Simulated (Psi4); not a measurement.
**NClO (nitrosyl chloride) at PBE/pcseg-4 (density fitting, sweep point 5)**

Aim: the vertical singlet–triplet gap of NClO (nitrosyl chloride) at PBE/pcseg-4 (density fitting, sweep point 5), from 2 runs. 

Program for the calculation: Psi4 1.11.

## Step 1: Starting point

The species is NClO (3 atoms), meant as a singlet with charge 0. As SMILES, `O=NCl`. Geometry: relaxed at GFN2-xTB.

Bond lengths: O1–N2 1.163 Å, N2–Cl3 1.793 Å. Angles: O1–N2–Cl3 115.6°.

## Step 2: The energy at PBE/pcseg-4 (density fitting, sweep point 5)

calc.inp reads:

```
memory 1600 mb

molecule {
  O      0.995450    -0.326040     0.512650
  N      0.005860    -0.551390    -0.056070
  Cl    -1.001310     0.877440    -0.456580
  units angstrom
  symmetry c1
}

set {
  basis                pcseg-4
  puream               true
  scf_type             df
  dft_radial_points    99
  dft_spherical_points 590
}

E, wfn = energy('pbe', return_wfn=True)
```

Command:

```bash
psi4 calc.inp calc.out -n 1
```

calc.out:

```text
[...]
  Running in c1 symmetry.
[...]
  Nuclear repulsion =   89.088564070868415
[...]
  Multiplicity = 1
[...]
  Nalpha       = 16
  Nbeta        = 16
[...]
    Number of basis functions: 307
[...]
   @DF-RKS iter   1:  -589.79043850433993   -1.31014e-01   1.61919e-03 DIIS/ADIIS
[...]
   @DF-RKS iter   9:  -589.87720832635864   -8.31063e-08   2.45155e-07 DIIS
[...]
    Orbital Energies [Eh]
    ---------------------
    Doubly Occupied:
       1A   -100.674057     2A    -18.884253     3A    -14.182240
       4A     -9.198300     5A     -7.019980     6A     -7.013035
       7A     -7.009836     8A     -1.167987     9A     -0.804592
      10A     -0.623092    11A     -0.503541    12A     -0.491775
      13A     -0.466328    14A     -0.312809    15A     -0.296464
      16A     -0.260609
[...]
  @DF-RKS Final Energy:  -589.87720832635864
   => Energetics <=
    Nuclear Repulsion Energy =             89.0885640708684150
    One-Electron Energy =                -989.3912747325975943
    Two-Electron Energy =                 353.7167597891813102
    DFT Exchange-Correlation Energy =     -43.2912574538107506
    Empirical Dispersion Energy =           0.0000000000000000
    VV10 Nonlocal Energy =                  0.0000000000000000
    Total Energy =                       -589.8772083263586410
[...]
 Multipole Moments:
 ------------------------------------------------------------------------------------
     Multipole            Electronic (a.u.)      Nuclear  (a.u.)        Total (a.u.)
 ------------------------------------------------------------------------------------
 L = 1.  Multiply by 2.5417464519 to convert [e a0] to [Debye]
 Dipole X            :         -0.5690544            0.7178523            0.1487979
 Dipole Y            :          0.4451485           -0.5561057           -0.1109572
 Dipole Z            :         -0.0000000            0.0000000           -0.0000000
 Magnitude           :                                                    0.1856133
[...]
```

Wall time 44 s (1 thread of AMD EPYC 7R43 (Zen 3), shared host); peak memory 1.3 GiB.

## Step 3: The triplet at the same level

clno.inp reads:

```
memory 1600 mb

molecule {
  0 3
  O      0.995450    -0.326040     0.512650
  N      0.005860    -0.551390    -0.056070
  Cl    -1.001310     0.877440    -0.456580
  symmetry c1
}

set {
  basis pcseg-4
  reference uks
  puream true
  scf_type df
  dft_radial_points 99
  dft_spherical_points 590
  maxiter 150
}

E, wfn = energy('pbe', return_wfn=True)
```

Command:

```bash
psi4 -i clno.inp -o clno.out -n 1
```

clno.out:

```text
[...]
  Running in c1 symmetry.
[...]
  Nuclear repulsion =   89.088564070868415
[...]
  Multiplicity = 3
[...]
  Nalpha       = 17
  Nbeta        = 15
[...]
    Number of basis functions: 307
[...]
   @DF-UKS iter   1:  -589.61275329857608    4.66709e-02   2.12542e-03 DIIS/ADIIS
[...]
   @DF-UKS iter  10:  -589.80381210488918   -1.29870e-07   6.65370e-07 DIIS
[...]
   @S^2 Observed:                2.004575790E+00
[...]
    Orbital Energies [Eh]
    ---------------------
    Alpha Occupied:
       1A   -100.707009     2A    -18.875331     3A    -14.142152
       4A     -9.228046     5A     -7.056489     6A     -7.039272
       7A     -7.038708     8A     -1.158552     9A     -0.825536
      10A     -0.633441    11A     -0.515120    12A     -0.485593
      13A     -0.476457    14A     -0.325295    15A     -0.315137
      16A     -0.293407    17A     -0.178176
    Alpha Virtual:
      18A     -0.098305    19A      0.043623    20A      0.046036
      21A      0.059137    22A      0.061210    23A      0.095724
      24A      0.101587    25A      0.102202    26A      0.136397
[...]
  @DF-UKS Final Energy:  -589.80381210488918
   => Energetics <=
    Nuclear Repulsion Energy =             89.0885640708684150
    One-Electron Energy =                -989.2218154367310490
    Two-Electron Energy =                 353.6520128034748609
    DFT Exchange-Correlation Energy =     -43.3225735425015088
    Empirical Dispersion Energy =           0.0000000000000000
    VV10 Nonlocal Energy =                  0.0000000000000000
    Total Energy =                       -589.8038121048891753
[...]
 Multipole Moments:
 ------------------------------------------------------------------------------------
     Multipole            Electronic (a.u.)      Nuclear  (a.u.)        Total (a.u.)
 ------------------------------------------------------------------------------------
 L = 1.  Multiply by 2.5417464519 to convert [e a0] to [Debye]
 Dipole X            :         -0.8309607            0.7178523           -0.1131084
 Dipole Y            :          0.6195528           -0.5561057            0.0634471
 Dipole Z            :          0.0000000            0.0000000            0.0000000
 Magnitude           :                                                    0.1296882
[...]
```

Run time: 62 s. Hardware: 1 thread of AMD EPYC 7R43 (Zen 3), shared host; peak memory 1.3 GiB.

## Step 4: Summary of results

At PBE/pcseg-4 (density fitting, sweep point 5):

| quantity | value |
| --- | --- |
| singlet: total energy | -589.87721 Eh |
| singlet: dipole moment | 0.47 D |
| singlet: HOMO energy | -7.09 eV |
| singlet: LUMO energy | -4.68 eV |
| singlet: HOMO–LUMO gap | 2.41 eV |
| triplet: total energy | -589.80381 Eh |
| triplet: dipole moment | 0.33 D |
| triplet: HOMO energy (highest over α and β) | -4.85 eV |
| triplet: ⟨S²⟩ | 2.005 |
| vertical energy of the triplet above the singlet | 1.997 eV |

At this shape the triplet lies 2.00 eV (46 kcal/mol) above the singlet.
